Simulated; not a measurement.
The input, for the program:

```yaml
crystal:
  periodic: [false, false, false]
  atoms:
    - {symbol: C, position_ang: [0.000000, 0.000000, 0.304995]}
    - {symbol: C, position_ang: [0.000000, -0.767920, -0.942063]}
    - {symbol: C, position_ang: [0.000000, 0.767920, -0.942063]}
    - {symbol: C, position_ang: [0.000000, 0.000000, 1.629996]}
    - {symbol: H, position_ang: [-0.912794, -1.271789, -1.249334]}
    - {symbol: H, position_ang: [0.912794, -1.271789, -1.249334]}
    - {symbol: H, position_ang: [0.912794, 1.271789, -1.249334]}
    - {symbol: H, position_ang: [-0.912794, 1.271789, -1.249334]}
    - {symbol: H, position_ang: [0.000000, -0.926908, 2.195609]}
    - {symbol: H, position_ang: [0.000000, 0.926908, 2.195609]}
basis:
  gaussian: {orbitals: STO-3G}
correlation: {method: fic_mrcisd_q, electrons: outside_noble_gas, active_space: {window: {electrons: 8, orbitals: 8}}}
```

```sh
$ dft run in.yaml --threads 1 --pin off --events-out ev --progress --plain --max-ram 4096MiB --backend cpu
```

(1) Roughly how long does this take on 1 thread of AMD EPYC 7R13, shared host, and how much host memory?

```
359 factors; integrals over basis functions are off by at most 4.1e-5 eV
mean field evaluation 1: about -4162.7343 eV, gradient 1.3e1 eV
mean field evaluation 2: about -4162.8805 eV, gradient 1.3e1 eV
mean field evaluation 4: about -4163.5995 eV, gradient 1.1e0 eV
mean field evaluation 8: about -4163.6027 eV, gradient 8.4e-7 eV
mean field -4163.60273462 eV, -153.0095783062 hartree, gradient 2.1e-6 eV, S^2 0.000000; 0 other end points of the search recorded, 0 dependent functions left out; unrestricted orbitals would lower it
reference -4163.60273462 eV, -153.0095783062 hartree; 15, 15 occupied and 11, 11 virtual orbitals, 359 factors
state -4166.60171192 eV, -153.1197886890 hartree
contracted CI cycle   1: correlation 0.00000000 eV, 0.0000000000 hartree, residual 1.60e1 eV
contracted CI cycle   2: correlation -4.29719660 eV, -0.1579190624 hartree, residual 3.28e0 eV
contracted CI cycle   3: correlation -4.48790960 eV, -0.1649276359 hartree, residual 7.58e-1 eV
contracted CI cycle   4: correlation -4.49816102 eV, -0.1653043686 hartree, residual 2.26e-1 eV
contracted CI cycle   5: correlation -4.49910273 eV, -0.1653389757 hartree, residual 6.64e-2 eV
contracted CI cycle   6: correlation -4.49917496 eV, -0.1653416300 hartree, residual 1.79e-2 eV
contracted CI cycle   7: correlation -4.49917985 eV, -0.1653418099 hartree, residual 5.08e-3 eV
contracted CI cycle   8: correlation -4.49918025 eV, -0.1653418247 hartree, residual 1.44e-3 eV
state -4166.60171192 eV, -153.1197886890 hartree; corrected -4171.48249737 eV, -153.2991542459 hartree
state -4166.59339221 eV, -153.1194829452 hartree
contracted CI cycle   1: correlation 0.00000000 eV, 0.0000000000 hartree, residual 1.61e1 eV
contracted CI cycle   2: correlation -4.32588287 eV, -0.1589732632 hartree, residual 3.08e0 eV
contracted CI cycle   3: correlation -4.49369211 eV, -0.1651401391 hartree, residual 6.14e-1 eV
contracted CI cycle   4: correlation -4.49994082 eV, -0.1653697751 hartree, residual 1.37e-1 eV
contracted CI cycle   5: correlation -4.50026449 eV, -0.1653816695 hartree, residual 3.22e-2 eV
contracted CI cycle   6: correlation -4.50028237 eV, -0.1653823267 hartree, residual 8.09e-3 eV
contracted CI cycle   7: correlation -4.50028338 eV, -0.1653823640 hartree, residual 1.76e-3 eV
state -4166.59339221 eV, -153.1194829452 hartree; corrected -4171.46789514 eV, -153.2986176240 hartree
state -4166.60171192 eV, -153.1197886890 hartree; corrected -4171.48249737 eV, -153.2991542459 hartree
Total energy: -4171.48249737 eV, -153.2991542459 hartree
```

Natural occupations: 1.9829 1.9799 1.9658 1.8939 0.1055 0.0347 0.0224 0.0149.

For the same geometry and basis RCCSDTQ lies 11.9 meV lower.

Answers

(1) 9.5 s wall and 0.24 GiB.
